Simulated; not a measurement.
C3H2O2, relaxed with RKS PBE-D4/def2-SVP from a rough embedded geometry. The force threshold is 0.03 eV/Å; the program also tests the step.

Total charge 0; spin multiplicity 1. The bonds changed during the relaxation, so this is another structure than the one it started from.

Start:

```xyz
7

O     1.112   -0.796   -1.763
C     0.487   -0.246   -0.840
C    -0.267   -0.599    0.334
C    -0.288    0.743    0.587
O     0.315    1.078   -0.537
H    -0.568   -1.499    0.883
H    -0.792    1.319    1.337
```

```tsv
step	energy (eV)	largest force (eV/Å)	largest move (Å)
1	-7221.6889	5.465	0.000
2	-7222.2032	2.656	0.101
3	-7222.2722	1.289	0.148
4	-7222.3532	1.493	0.087
5	-7222.3907	0.526	0.025
6	-7222.4004	0.237	0.016
7	-7222.4086	0.346	0.030
8	-7222.4151	0.272	0.025
9	-7222.4641	1.914	0.195
10	-7222.4728	2.761	0.077
11	-7222.7122	1.577	0.146
12	-7222.8946	1.403	0.195
13	-7223.0001	2.004	0.195
14	-7223.0879	1.372	0.049
15 (rejected)	-7222.7739	3.088	0.199
16	-7223.1459	0.745	0.100
17	-7223.1729	0.314	0.064
18	-7223.1839	0.163	0.032
19	-7223.1856	0.057	0.019
20	-7223.1857	0.014	0.005
```

End:

```xyz
7

O     1.132   -1.198   -1.878
C     0.542   -0.899   -0.918
C    -0.126   -0.504    0.173
C    -0.279    0.929    0.497
O     0.155    1.867   -0.149
H    -0.557   -1.277    0.827
H    -0.868    1.082    1.449
```

Run time 22 s (2 threads of an Arm Neoverse V1 on a shared host); peak host memory 0.14 GiB.
